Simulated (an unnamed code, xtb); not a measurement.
# Isomers of C4H8O in order of energy

12 gas-phase structures of C4H8O, from a drawn sample of its isomers (lower ones may exist). Each was relaxed with GFN2-xTB; where two conformers were screened, the lower at r2SCAN-D4/def2-SVP is listed:

A. `CC1(C)CO1`, a singlet
B. `C1CCOC1`, a singlet
C. `CC(C)C=O`, a singlet
D. `C[C@@H]1CCO1`, a singlet
E. `C/C=C\OC`, a singlet
F. `CC1(O)CC1`, a singlet
G. `C[C@@H]1O[C@@H]1C`, a singlet
H. `CC[C@@H]1CO1`, a singlet
I. `OC1CCC1`, a singlet
J. `CCC(C)=O`, a singlet
K. `CCCC=O`, a singlet
L. `C=COCC`, a singlet

Estimate their order in r2SCAN-D4/def2-SVP energy at these geometries, lowest first.

Calculated order at r2SCAN-D4/def2-SVP: J (0.000), C (0.300), K (0.339), B (0.523), F (1.018), L (1.039), A (1.087), I (1.088), G (1.144), E (1.176), D (1.201), H (1.306) eV. Less than 1 kcal/mol parts C and K; F and L; A and I; G and E; E and D, so the order within those pairs means little.

Energies above the lowest of each column, in eV; the last columns are at PBE-D3(BJ)/def2-SVP geometries and were run for some of them only (a dash: not run or not comparable):

```tsv
structure	GFN2-xTB	HF/STO-3G	r2SCAN-D4/def2-SVP	PBE-D3(BJ)/def2-SVP	CCSD(T)/def2-SVP + ΔMP2/def2-TZVPP
J	0.259	0.914	0.000	0.000	0.000
C	0.565	1.180	0.300	0.282	0.245
K	0.592	1.185	0.339	0.306	0.299
B	0.000	0.000	0.523	0.527	0.484
F	0.757	1.828	1.018	1.019	0.998
L	0.911	1.893	1.039	1.015	0.982
A	0.535	1.354	1.087	1.040	1.039
I	0.556	1.168	1.088	–	–
G	0.584	1.388	1.144	–	–
E	0.951	1.892	1.176	–	–
D	0.637	0.822	1.201	–	–
H	0.701	1.510	1.306	–	–
```

CCSD(T)/def2-SVP + ΔMP2/def2-TZVPP puts J lowest of those it was run on; GFN2-xTB picks B, HF/STO-3G picks B. CCSD(T)/def2-SVP + ΔMP2/def2-TZVPP orders those it was run on as J (0.000), C (0.245), K (0.299), B (0.484), L (0.982), F (0.998), A (1.039) eV. Less than 1 kcal/mol parts L and F; F and A, so the order within those pairs means little. Flexible structures stand in one conformer each, not always the lowest. Frequencies (PBE-D3(BJ)/def2-SVP) were run for A, B, C, F, J, K, L alone. The ΔMP2 step shifts differences by up to 0.156 eV, which makes them less sure. ΔMP2 is the change of the MP2 energy from the smaller to the larger basis.

Over these structures GFN2-xTB departs from r2SCAN-D4/def2-SVP by 0.291 eV on average once a common shift is removed. The r2SCAN-D4/def2-SVP energy: about 0.87 s on a shared host (unnamed code).
